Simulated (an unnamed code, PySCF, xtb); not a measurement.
Pair of molecules: H2O (SMILES O) (first 3 atoms) with CH4 (SMILES C); geometry from B3LYP-D3(BJ)/def2-TZVP, rigid monomers moved along the line of their centres of mass till H3···C4 is 3.16 Å.
(charge 0, multiplicity 1):
| atom | x (Å) | y (Å) | z (Å) |
|---|---|---|---|
| O | -0.1179 | 0.4764 | -0.5500 |
| H | 0.7118 | 0.0254 | -0.3627 |
| H | -0.4437 | 0.7588 | 0.3109 |
| C | -0.0022 | -0.1829 | 3.2976 |
| H | 1.0060 | 0.1311 | 3.0286 |
| H | -0.6657 | 0.6820 | 3.2978 |
| H | -0.3629 | -0.9240 | 2.5855 |
| H | 0.0122 | -0.6188 | 4.2951 |

```json
[
 {"level": "GFN2-xTB", "interaction energy (kcal/mol)": "-0.75", "minus CCSD(T)/CBS(aug-cc-pVDZ, aug-cc-pVTZ)": "-0.11"},
 {"level": "HF/aug-cc-pVDZ", "interaction energy (kcal/mol)": "-0.07", "minus CCSD(T)/CBS(aug-cc-pVDZ, aug-cc-pVTZ)": "0.58"},
 {"level": "PBE/def2-TZVPPD", "interaction energy (kcal/mol)": "-0.48", "minus CCSD(T)/CBS(aug-cc-pVDZ, aug-cc-pVTZ)": "0.16"},
 {"level": "BP86/6-31G* (no counterpoise)", "interaction energy (kcal/mol)": "-0.29", "minus CCSD(T)/CBS(aug-cc-pVDZ, aug-cc-pVTZ)": "0.36"},
 {"level": "r2SCAN-D3(BJ)/def2-TZVPPD", "interaction energy (kcal/mol)": "-0.77", "minus CCSD(T)/CBS(aug-cc-pVDZ, aug-cc-pVTZ)": "-0.12"},
 {"level": "r2SCAN-D4/def2-TZVPPD", "interaction energy (kcal/mol)": "-0.72", "minus CCSD(T)/CBS(aug-cc-pVDZ, aug-cc-pVTZ)": "-0.08"},
 {"level": "B3LYP/6-31G*", "interaction energy (kcal/mol)": "-0.16", "minus CCSD(T)/CBS(aug-cc-pVDZ, aug-cc-pVTZ)": "0.49"},
 {"level": "B3LYP/6-31G* (no counterpoise)", "interaction energy (kcal/mol)": "-0.56", "minus CCSD(T)/CBS(aug-cc-pVDZ, aug-cc-pVTZ)": "0.08"},
 {"level": "B3LYP-D3(BJ)/def2-TZVPPD", "interaction energy (kcal/mol)": "-0.65", "minus CCSD(T)/CBS(aug-cc-pVDZ, aug-cc-pVTZ)": "0.00"},
 {"level": "PBE0-D3(BJ)/def2-TZVPPD", "interaction energy (kcal/mol)": "-0.78", "minus CCSD(T)/CBS(aug-cc-pVDZ, aug-cc-pVTZ)": "-0.14"},
 {"level": "PBE0-D4/def2-TZVPPD", "interaction energy (kcal/mol)": "-0.69", "minus CCSD(T)/CBS(aug-cc-pVDZ, aug-cc-pVTZ)": "-0.05"},
 {"level": "MP2/6-31G*", "interaction energy (kcal/mol)": "-0.27", "minus CCSD(T)/CBS(aug-cc-pVDZ, aug-cc-pVTZ)": "0.38"},
 {"level": "CCSD/aug-cc-pVDZ", "interaction energy (kcal/mol)": "-0.45", "minus CCSD(T)/CBS(aug-cc-pVDZ, aug-cc-pVTZ)": "0.20"},
 {"level": "CCSD(T)/CBS(aug-cc-pVDZ, aug-cc-pVTZ)", "interaction energy (kcal/mol)": "-0.65", "minus CCSD(T)/CBS(aug-cc-pVDZ, aug-cc-pVTZ)": "0.00"}
]
```

 The comparison column counts from a level with limits of its own.

The rows run from -0.78 (PBE0-D3(BJ)/def2-TZVPPD) to -0.07 kcal/mol (HF/aug-cc-pVDZ).

Counterpoise-corrected where a basis set is named; no monomer relaxation. Rows marked so take none.

Cores are frozen in the correlated methods. CBS(a, b) extrapolates the correlation energy as X⁻³ and adds the Hartree–Fock energy of set b. Rows in 6-31G* carry no dispersion term and start afresh at each structure (6-31G* with six Cartesian d functions). MP2/6-31G* freezes PySCF's default core.

Programs: unnamed code; PySCF for 6-31G* rows, the dispersion terms; xtb for the GFN methods. Values without a source in brackets are computed.
